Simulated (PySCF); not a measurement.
Isomers of C5H10O, one GFN2-xTB conformer each. Single-point energies are computed at CAM-B3LYP/def2-SVPD (PySCF, gas phase, no added dispersion term), electronic only.

```
   SMILES  GFN2-xTB relative energy (kJ/mol)
  CCCCC=O                               76.4
C=COC(C)C                               97.9
 C1CCOCC1                                0.0
  C=CCOCC                              143.2
C/C=C/COC                              130.8
```

Conformers: `[CH3:1][CH2:2][CH2:3][CH2:4][CH:5]=[O:6]` with C1–C2–C3–C4 180°, C2–C3–C4–C5 180°, C3–C4–C5–O6 0°; `[CH2:1]=[CH:2][O:3][CH:4]([CH3:5])[CH3:6]` with C1–C2–O3–C4 0°, C2–O3–C4–C5 -158°; `[CH2:1]1[CH2:2][CH2:3][O:4][CH2:5][CH2:6]1` with C6–C1–C2–C3 54°, C1–C2–C3–O4 -57°, C2–C3–O4–C5 60°, C3–O4–C5–C6 -60°; `[CH2:1]=[CH:2][CH2:3][O:4][CH2:5][CH3:6]` with C1–C2–C3–O4 -141°, C2–C3–O4–C5 -178°, C3–O4–C5–C6 -179°; `[CH3:1]/[CH:2]=[CH:3]/[CH2:4][O:5][CH3:6]` with C2–C3–C4–O5 1°, C3–C4–O5–C6 180°.

Question: What does CAM-B3LYP/def2-SVPD give for the same structures?

Answer: 
```csv
SMILES,CAM-B3LYP/def2-SVPD E (Eh),CAM-B3LYP/def2-SVPD (kJ/mol),GFN2-xTB (kJ/mol),point group
C1CCOCC1,-271.44615,0.0,0.0,Cs
CCCCC=O,-271.44243,9.8,76.4,Cs
C=COC(C)C,-271.42046,67.5,97.9,C1
C/C=C/COC,-271.40927,96.8,130.8,Cs
C=CCOCC,-271.40913,97.2,143.2,C1
```

Both levels put the same isomer lowest; measured from each level's own lowest isomer, the values differ by up to 66.6 kJ/mol (CCCCC=O: 76.4 against 9.8). As drawn, the highest has a C=C bond outside aromatic rings, which the lowest lacks. Neighbours about 10 kJ/mol apart or less (C1CCOCC1 and CCCCC=O; C/C=C/COC and C=CCOCC) can change places with a better method, another conformer or zero-point energy.

Question: Which frontier levels, dipoles and rotational constants go with these structures?

Answer: 
```tsv
SMILES	HOMO (eV, CAM-B3LYP/def2-SVPD)	LUMO (eV)	dipole (D)	A, B, C (MHz)
C1CCOCC1	-8.64	1.42	1.59	4744, 4515, 2631
CCCCC=O	-8.93	0.56	2.85	10347, 1489, 1345
C=COC(C)C	-8.02	1.38	1.09	6378, 2418, 2023
C/C=C/COC	-8.24	1.44	1.10	11965, 1529, 1391
C=CCOCC	-8.75	1.33	1.25	16009, 1378, 1331
```

Question: As an exercise, what shares would exp(−E/RT) give at 1000 K from these electronic energies alone (no entropy, no degeneracies)?

Answer: RT = 8.314 kJ/mol: C1CCOCC1 76.4 %, CCCCC=O 23.6 %, C=COC(C)C under 0.1 %, C/C=C/COC under 0.1 %, C=CCOCC under 0.1 %.

Time and hardware: 5 timed runs behind this (TDDFT CAM-B3LYP/def2-SVPD; inputs of 16 atoms) took 29 to 38 s of wall time each (median 36 s), on one thread of Arm Neoverse V2 (where recorded). Some hosts were shared, so the times are rough.
